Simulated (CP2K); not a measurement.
# UPBE0/TZV2P-MOLOPT-PBE0-GTH (core potential) run of PO (Phosphorus monoxide)

Aim: the vertical ionisation energy of PO (Phosphorus monoxide) at UPBE0/TZV2P-MOLOPT-PBE0-GTH (core potential), from 2 runs. 

The results are computed with CP2K 2026.2.

3 further runs of the same task are left out: 1 that didn't finish, 2 set aside as unsound or not needed.

## 1. The system as given

PO: 2 atoms, total charge 0, spin state doublet. As SMILES, `O=[P]`. The coordinates come from a PBE0-D4/def2-TZVP relaxation.

Bond lengths: O1–P2 1.474 Å.

## 2. The energy at UPBE0/TZV2P-MOLOPT-PBE0-GTH (core potential)

Contents of molecule.xyz:

```xyz
2

O      0.000000     0.000000    -0.009450
P      0.000000     0.000000     1.464540
```

Contents of molecule.inp:

```
&GLOBAL
 PROJECT_NAME molecule
 RUN_TYPE ENERGY
 PRINT_LEVEL MEDIUM
&END GLOBAL

&FORCE_EVAL
 METHOD Quickstep
 &DFT
  BASIS_SET_FILE_NAME BASIS_MOLOPT_UZH
  BASIS_SET_FILE_NAME BASIS_ADMM_UZH
  POTENTIAL_FILE_NAME POTENTIAL_UZH
  MULTIPLICITY 2
  UKS T
  &QS
   METHOD GPW
   EPS_DEFAULT 1.0E-10
  &END QS
  # real-space grids
  &MGRID
   CUTOFF 400
   REL_CUTOFF 50
   NGRIDS 4
  &END MGRID
  # no periodic images
  &POISSON
   PERIODIC NONE
   POISSON_SOLVER MULTIPOLE
  &END POISSON
  &SCF
   SCF_GUESS ATOMIC
   EPS_SCF 1.0E-06
   MAX_SCF 40
   &OT
    MINIMIZER CG
    PRECONDITIONER FULL_SINGLE_INVERSE
    LINESEARCH 3PNT
   &END OT
   &OUTER_SCF
    EPS_SCF 1.0E-06
    MAX_SCF 10
   &END OUTER_SCF
  &END SCF
  &XC
   &XC_FUNCTIONAL
    &PBE
     SCALE_X 0.75
     SCALE_C 1.0
    &END PBE
   &END XC_FUNCTIONAL
   &HF
    FRACTION 0.25
    &SCREENING
     EPS_SCHWARZ 1.0E-09
    &END SCREENING
    &MEMORY
     MAX_MEMORY 1050
    &END MEMORY
   &END HF
  &END XC
  &AUXILIARY_DENSITY_MATRIX_METHOD
   ADMM_TYPE ADMMS
   EXCH_CORRECTION_FUNC PBEX
  &END AUXILIARY_DENSITY_MATRIX_METHOD
  &PRINT
   &MOMENTS
    PERIODIC F
    REFERENCE COM
    MAX_MOMENT 1
   &END MOMENTS
   &MO_CUBES
    NLUMO 1
    NHOMO -1
    WRITE_CUBE F
   &END MO_CUBES
   &HIRSHFELD OFF
   &END HIRSHFELD
  &END PRINT
 &END DFT
 # structure
 &SUBSYS
  &CELL
   ABC 7 7 8.5
   PERIODIC NONE
  &END CELL
  &TOPOLOGY
   COORD_FILE_NAME molecule.xyz
   COORD_FILE_FORMAT XYZ
   &CENTER_COORDINATES
   &END CENTER_COORDINATES
  &END TOPOLOGY
  &KIND O
   BASIS_SET ORB TZV2P-MOLOPT-PBE0-GTH-q6
   BASIS_SET AUX_FIT admm-tzp-q6
   POTENTIAL GTH-PBE0-q6
  &END KIND
  &KIND P
   BASIS_SET ORB TZV2P-MOLOPT-PBE0-GTH-q5
   BASIS_SET AUX_FIT admm-tzp-q5
   POTENTIAL GTH-PBE0-q5
  &END KIND
 &END SUBSYS
&END FORCE_EVAL
```

On the command line:

```bash
$ OMP_NUM_THREADS=1 cp2k.psmp -i molecule.inp -o molecule.out
```

Log:

```text
CP2K| version string:                                       CP2K version 2026.2
[...]
 GLOBAL| Method name                                                        CP2K
[...]
 GLOBAL| Run type                                                         ENERGY
[...]
 DFT| Spin unrestricted (spin-polarized) Kohn-Sham calculation               UKS
 DFT| Multiplicity                                                             2
[...]
 DFT| Charge                                                                   0
[...]
 FUNCTIONAL| PBE:
 QS| Method:                                                                 GPW
[...]
 QS| Density cutoff [a.u.]:                                                200.0
[...]
 QS| Relative density cutoff [a.u.]:                                        25.0
[...]
                             - Atoms:                                          2
[...]
                             - Spherical basis functions:                     58
[...]
 Number of electrons:                                                          6
[...]
     1 OT CG       0.64E-01    2.7     0.12149490       -21.4178775931 -2.14E+01
[...]
    20 OT CG       0.32E+00    2.4     0.00000084       -22.5496083064 -1.88E-10
  *** SCF run converged in    20 steps ***
[...]
  Overlap energy of the core charge distribution:               0.00000006999246
  Self energy of the core charge distribution:                -58.29292960793149
  Core Hamiltonian energy:                                     15.24465291469173
  Hartree energy:                                              25.56405300506806
  Exchange-correlation energy:                                 -3.90906907712480
  Hartree-Fock Exchange energy:                                -1.15631561113132
  Total energy:                                               -22.54960830643537
[...]
                     Mulliken Population Analysis
 #  Atom  Element  Kind  Atomic population (alpha,beta) Net charge  Spin moment
       1     O        1         3.237330     3.056360    -0.293691     0.180970
       2     P        2         2.762670     1.943640     0.293691     0.819030
 # Total charge and spin        6.000000     5.000000    -0.000000     1.000000
[...]
  Dipole moment [Debye]
    X=  0.7219938E-05 Y= -0.2143227E-05 Z=  0.2069071E+01  Total=      2.0690714
[...]
 HOMO - LUMO gap [eV] :    7.238508
 ENERGY| Total FORCE_EVAL ( QS ) energy [hartree]            -22.549608306435367
[...]
```

It took 9.7 min on 1 thread of Arm Neoverse V2, shared host; peak memory 0.65 GiB.

## 3. The singlet cation at the same level

Changes to molecule.inp since step 2:

```diff
@@ -12,4 +12,3 @@
   POTENTIAL_FILE_NAME POTENTIAL_UZH
-  MULTIPLICITY 2
-  UKS T
+  CHARGE 1
   &QS
@@ -18,3 +17,3 @@
   &END QS
-  # real-space grids
+  # plane-wave cutoff in Ry
   &MGRID
@@ -24,3 +23,2 @@
   &END MGRID
-  # no periodic images
   &POISSON
@@ -29,2 +27,3 @@
   &END POISSON
+  # SCF settings
   &SCF
@@ -32,13 +31,13 @@
    EPS_SCF 1.0E-06
-   MAX_SCF 40
-   &OT
-    MINIMIZER CG
-    PRECONDITIONER FULL_SINGLE_INVERSE
-    LINESEARCH 3PNT
-   &END OT
-   &OUTER_SCF
-    EPS_SCF 1.0E-06
-    MAX_SCF 10
-   &END OUTER_SCF
+   MAX_SCF 150
+   ADDED_MOS 10
+   &DIAGONALIZATION
+    ALGORITHM STANDARD
+   &END DIAGONALIZATION
+   &MIXING
+    METHOD DIRECT_P_MIXING
+    ALPHA 0.4
+   &END MIXING
   &END SCF
+  # exchange and correlation
   &XC
@@ -50,2 +49,3 @@
    &END XC_FUNCTIONAL
+   # exact exchange
    &HF
@@ -64,2 +64,3 @@
   &END AUXILIARY_DENSITY_MATRIX_METHOD
+  # extra output
   &PRINT
@@ -70,7 +71,11 @@
    &END MOMENTS
-   &MO_CUBES
-    NLUMO 1
-    NHOMO -1
-    WRITE_CUBE F
-   &END MO_CUBES
+   &MO ON
+    ENERGIES T
+    OCCUPATION_NUMBERS T
+    NDIGITS 6
+    &EACH
+     QS_SCF 0
+    &END EACH
+    ADD_LAST NUMERIC
+   &END MO
    &HIRSHFELD OFF
@@ -79,3 +84,2 @@
  &END DFT
- # structure
  &SUBSYS
@@ -85,5 +89,7 @@
   &END CELL
+  &COORD
+   O      0.000000     0.000000    -0.009450
+   P      0.000000     0.000000     1.464540
+  &END COORD
   &TOPOLOGY
-   COORD_FILE_NAME molecule.xyz
-   COORD_FILE_FORMAT XYZ
    &CENTER_COORDINATES
```

On the command line:

```bash
$ OMP_NUM_THREADS=1 cp2k.psmp -i molecule.inp -o molecule.out
```

Log:

```text
CP2K| version string:                                       CP2K version 2026.2
[...]
 GLOBAL| Method name                                                        CP2K
[...]
 GLOBAL| Run type                                                         ENERGY
[...]
 DFT| Spin restricted Kohn-Sham (RKS) calculation                            RKS
 DFT| Multiplicity                                                             1
[...]
 DFT| Charge                                                                   1
[...]
 FUNCTIONAL| PBE:
 QS| Method:                                                                 GPW
[...]
 QS| Density cutoff [a.u.]:                                                200.0
[...]
 QS| Relative density cutoff [a.u.]:                                        25.0
[...]
                             - Atoms:                                          2
[...]
                             - Spherical basis functions:                     58
[...]
 Number of electrons:                                                         10
[...]
     1 P_Mix/Diag. 0.40E+00    1.2     1.50629587       -20.6426236834 -2.06E+01
[...]
    16 DIIS/Diag.  0.28E-06    0.9     0.00000027       -22.2306305791 -1.80E-12
  *** SCF run converged in    16 steps ***
[...]
  Overlap energy of the core charge distribution:               0.00000006999246
  Self energy of the core charge distribution:                -58.29292960793149
  Core Hamiltonian energy:                                     14.70855784360631
  Hartree energy:                                              26.07114042524234
  Exchange-correlation energy:                                 -3.64540108541983
  Hartree-Fock Exchange energy:                                -1.07199822454842
  Total energy:                                               -22.23063057905864
[...]
                     Mulliken Population Analysis
 #  Atom  Element  Kind  Atomic population                           Net charge
       1     O        1          6.023004                             -0.023004
       2     P        2          3.976996                              1.023004
 # Total charge                             10.000000                  1.000000
[...]
  Dipole moment [Debye]
    X= -0.3173375E-07 Y=  0.7373962E-06 Z=  0.3485765E+01  Total=      3.4857649
 ENERGY| Total FORCE_EVAL ( QS ) energy [hartree]            -22.230630579058641
[...]
```

It took 15 s on 1 thread of Arm Neoverse V2, shared host; peak memory 0.51 GiB.

## 4. Outcome

Level: UPBE0/TZV2P-MOLOPT-PBE0-GTH (core potential).

```
                                          quantity         value
                          doublet PO: total energy  -22.54961 Eh
                         doublet PO: dipole moment        2.07 D
    doublet PO: HOMO energy (highest over α and β)      -5.80 eV
     doublet PO: LUMO energy (lowest over α and β)      -3.29 eV
                                  doublet PO: ⟨S²⟩         0.756
                      singlet cation: total energy  -22.23063 Eh
                       singlet cation: HOMO energy     -19.49 eV
                       singlet cation: LUMO energy     -11.52 eV
                     singlet cation: HOMO–LUMO gap       7.97 eV
vertical ionisation energy (to the singlet cation)      8.680 eV
```

Removing an electron at fixed nuclei costs 8.68 eV (837 kJ/mol). 
